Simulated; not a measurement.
Two isomers of C3H4O2: A = `C1=COCO1`, B = `O=CCC=O`.

Program: an electronic-structure code. Geometries: PBE0-D4/def2-TZVP. ΔE: electronic, gas phase. CCSD(T)/CBS is the MP2 limit (def2-TZVPP, def2-QZVPP) plus CCSD(T) − MP2 in def2-TZVPP, frozen cores. DFT in def2-TZVPP. B3LYP here is the variant with VWN-RPA as its local correlation; programs differ in this. Each species was taken in one conformer, which may not be the lowest.

(1) Which is lower in electronic energy at CCSD(T)/CBS, and by how much? (Best estimate.)

(2) Give E(B) − E(A) in kJ/mol with HF/def2-TZVPP, B3LYP-D4, B2PLYP, LDA (SPW92), r2SCAN-D4, MP2/def2-TZVPP, CCSD/def2-TZVPP. (An estimate is asked.)

(3) Does the order hold for the free energy at 298.15 K (harmonic terms from PBE0-D4)? (Best estimate.)

Largest T1 diagnostic: 0.016.

Results:

(1) Computed: B, by 66.3 kJ/mol.

(2) The program gave: HF/def2-TZVPP -90.0, B3LYP-D4 -77.5, B2PLYP -78.4, LDA (SPW92) -25.3, r2SCAN-D4 -67.3, MP2/def2-TZVPP -71.2, CCSD/def2-TZVPP -71.7. None reverses the order clearly.

(3) Computed: Yes: G(B) − G(A) = -83.3 kJ/mol, for one conformer each. Modes under 60 cm⁻¹, often nearly free rotors, make the harmonic entropy too high.

At CCSD(T), def2-SVP lies −24.2 kJ/mol from the extrapolated value and def2-TZVPP −3.8 kJ/mol. From r2SCAN to r2SCAN0 (25 % exact exchange), in def2-TZVPP and without D4, E(B) − E(A) moves by +8.2 kJ/mol.

Wall times of runs on species here (9 atoms): PBE0-D4/def2-TZVPP single point (2 runs), 2.9 to 5.5 s each; r2SCAN-D4/def2-TZVPP single point (2 runs), 6 to 6.5 s each; PBE0-D4/def2-TZVP relaxation (2 runs), 29 s to 2.1 min each; PBE0-D4/def2-TZVP vibrational analysis (2 runs), 2.4 to 5.7 min each. They ran on 2 threads of Arm Neoverse V1 (where recorded). Some hosts were shared with other jobs. The program was a development build.
